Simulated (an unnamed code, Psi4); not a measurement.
Molecule: H$_{4}$SiNO$_{3}$, net charge 0, doublet state. SMILES: N[Si]([O])(O)O
Structure (B3LYP-D3(BJ)/def2-TZVP (unnamed code) minimum search):
```xyz
9

N     -1.4829    -0.7132    -0.0706
Si     0.0829     0.0195     0.0199
O      0.4089    -0.3829     1.5495
O      0.0192     1.6290    -0.2789
O      1.0351    -0.6624    -1.1131
H     -1.5530    -1.7141    -0.1912
H     -2.2487    -0.3542     0.4810
H     -0.0499     2.2129     0.4805
H      1.3654    -0.0955    -1.8141
```
Charge 0, spin multiplicity 2.

Wanted: enthalpy of formation at 298 K, in kcal/mol. Conventions: dispersion terms only where a functional's name holds one; no spin-orbit coupling; open shells spin-unrestricted; non-relativistic; 6-31G* and kin with 6d, 5d where marked; valence correlation only. CBS marks a two-point X^-3 extrapolation of the correlation energy; Hartree-Fock from the larger set. First-principles rows: single points at B3LYP-D3(BJ) geometries (unnamed code), with unscaled harmonic terms from B3LYP/6-31G* (unnamed code) at its own minima, enthalpies of formation by atomisation with measured atoms.

```tsv
species	coefficient	E at wB97X-D/6-31G* (Psi4), Eh	E at B3LYP/def2-TZVPD (unnamed code), Eh	H(298 K) - E, kcal/mol
N[Si]([O])(O)O	+1	-572.28668	-572.60291	41.14
H atom	-4	-0.50061	-0.50215	-
N atom	-1	-54.56801	-54.60405	-
O atom	-3	-75.03624	-75.09698	-
Si atom	-1	-289.34133	-289.39218	-
```

The atoms take no thermal term, since their enthalpies of formation at 0 K are used: the result is the sum of coefficient times E, plus the molecule's thermal term, plus number times (enthalpy of formation minus H(298) - H(0)) over the atoms. Measured values of the atoms (G2/97 table in ASE), kcal/mol:

```json
[
 {"atom": "H", "number": "4", "enthalpy of formation of the gas at 0 K": "51.63", "H(298) - H(0) of the element's standard state": "1.01"},
 {"atom": "N", "number": "1", "enthalpy of formation of the gas at 0 K": "112.53", "H(298) - H(0) of the element's standard state": "1.04"},
 {"atom": "O", "number": "3", "enthalpy of formation of the gas at 0 K": "58.99", "H(298) - H(0) of the element's standard state": "1.04"},
 {"atom": "Si", "number": "1", "enthalpy of formation of the gas at 0 K": "106.60", "H(298) - H(0) of the element's standard state": "0.76"}
]
```

Coupled cluster (unnamed code) is a level with limits of its own, used here on species with T1 under 0.025 (0.045 for open shells) and stable references: CCSD(T)/CBS(cc-pV(T+d)Z,cc-pV(Q+d)Z). Value to compare with, CCSD(T)/CBS(cc-pV(T+d)Z,cc-pV(Q+d)Z) (unnamed code): -195.6 kcal/mol. 1 Eh = 627.5095 kcal/mol.

Work the quantity out at each level, and compare with CCSD(T)/CBS(cc-pV(T+d)Z,cc-pV(Q+d)Z) (unnamed code).


- wB97X-D/6-31G*: the sum of coefficient times E is -1.26618 Eh, or -794.54 kcal/mol; the thermal terms add 41.14; the atoms' measured terms add 593.66. Result: -159.7 kcal/mol. Its difference against CCSD(T)/CBS(cc-pV(T+d)Z,cc-pV(Q+d)Z) (unnamed code) is 35.9 kcal/mol.
- B3LYP/def2-TZVPD: the sum of coefficient times E is -1.30714 Eh, or -820.24 kcal/mol; the thermal terms add 41.14; the atoms' measured terms add 593.66. Result: -185.4 kcal/mol. Its difference against CCSD(T)/CBS(cc-pV(T+d)Z,cc-pV(Q+d)Z) (unnamed code) is 10.2 kcal/mol.
